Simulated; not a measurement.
Input (HF/def2-TZVP):

Input:
```yaml
crystal:
  periodic: [false, false, false]
  atoms:
    - {symbol: C, position_ang: [-0.02656740, -0.39643901, 0.74037214]}
    - {symbol: N, position_ang: [-0.04025319, 0.87186173, 0.00009760]}
    - {symbol: C, position_ang: [-0.04739019, -0.39723479, -0.73890413]}
    - {symbol: H, position_ang: [0.88684478, 1.28341918, -0.01317394]}
    - {symbol: H, position_ang: [-0.93332050, -0.60983971, 1.29271705]}
    - {symbol: H, position_ang: [-0.96932769, -0.61121579, -1.26527787]}
    - {symbol: H, position_ang: [0.88822522, -0.70100522, 1.23593203]}
    - {symbol: H, position_ang: [0.85309603, -0.70234775, -1.25968851]}
basis:
  gaussian:
    orbitals: def2-TZVP
hamiltonian:
  xc: {name: HF}
relax: {f_tol: 0.003, max_steps: 100}
```

End of the output:

```
mean field: 0.23 GiB planned
mean field -3621.65033350 eV, -133.0931949135 hartree, gradient 2.2e-5 eV, S^2 0.000000; 0 other end points of the search recorded, 0 dependent functions left out
the calculation of the forces begins
reference -3621.65033350 eV, -133.0931949135 hartree; 12, 12 occupied and 111, 111 virtual orbitals, 868 factors
relax step   6: F+E_penalty+E_count = -3621.65033350 eV  Δ(F+E_penalty+E_count) = -8.743e-7 eV  max|allowed force component| = 3.823e-3 eV/Å  Δτ_max = 0.0007 Å  (30 SCF iters, accepted)
these checks for a lower state are left out or cut short: starts, cluster_reference, orbital_swaps, neighbouring_geometries, increment
integrals: 0.03 GiB planned
868 factors; their error is unknown
mean field: 0.23 GiB planned
mean field -3621.65033451 eV, -133.0931949506 hartree, gradient 2.2e-5 eV, S^2 0.000000; 0 other end points of the search recorded, 0 dependent functions left out
the calculation of the forces begins
reference -3621.65033451 eV, -133.0931949506 hartree; 12, 12 occupied and 111, 111 virtual orbitals, 868 factors
relax step   7: F+E_penalty+E_count = -3621.65033451 eV  Δ(F+E_penalty+E_count) = -1.012e-6 eV  max|allowed force component| = 2.782e-4 eV/Å  Δτ_max = 0.0002 Å  (30 SCF iters, accepted)
integrals: 0.03 GiB planned
868 factors; their error is unknown
mean field: 0.23 GiB planned
mean field evaluation 64: about -3619.3935 eV, gradient 3.0e1 eV
mean field -3621.65033451 eV, -133.0931949506 hartree, gradient 2.2e-5 eV, S^2 0.000000; 1 other end points of the search recorded, 0 dependent functions left out
the calculation of the forces begins
reference -3621.65033451 eV, -133.0931949506 hartree; 12, 12 occupied and 111, 111 virtual orbitals, 868 factors
Total energy: -3621.65033451 eV, -133.0931949506 hartree
Atom 0 at    -0.026366    -0.394841     0.735055 Å, force    -0.000277    -0.000023     0.000039 eV/Å
Atom 1 at    -0.030457     0.851911    -0.000030 Å, force    -0.000113     0.000005     0.000002 eV/Å
Atom 2 at    -0.047039    -0.395631    -0.733596 Å, force    -0.000278    -0.000023    -0.000031 eV/Å
Atom 3 at     0.872832     1.275623    -0.012973 Å, force     0.000097    -0.000015    -0.000001 eV/Å
Atom 4 at    -0.924529    -0.602795     1.286652 Å, force     0.000192     0.000042    -0.000054 eV/Å
Atom 5 at    -0.960369    -0.604165    -1.259471 Å, force     0.000193     0.000042     0.000049 eV/Å
Atom 6 at     0.881070    -0.695785     1.228031 Å, force     0.000093    -0.000014     0.000007 eV/Å
Atom 7 at     0.846166    -0.697119    -1.251595 Å, force     0.000093    -0.000014    -0.000010 eV/Å
Dipole moment:     0.285015    -0.240432    -0.003883 e Å
```
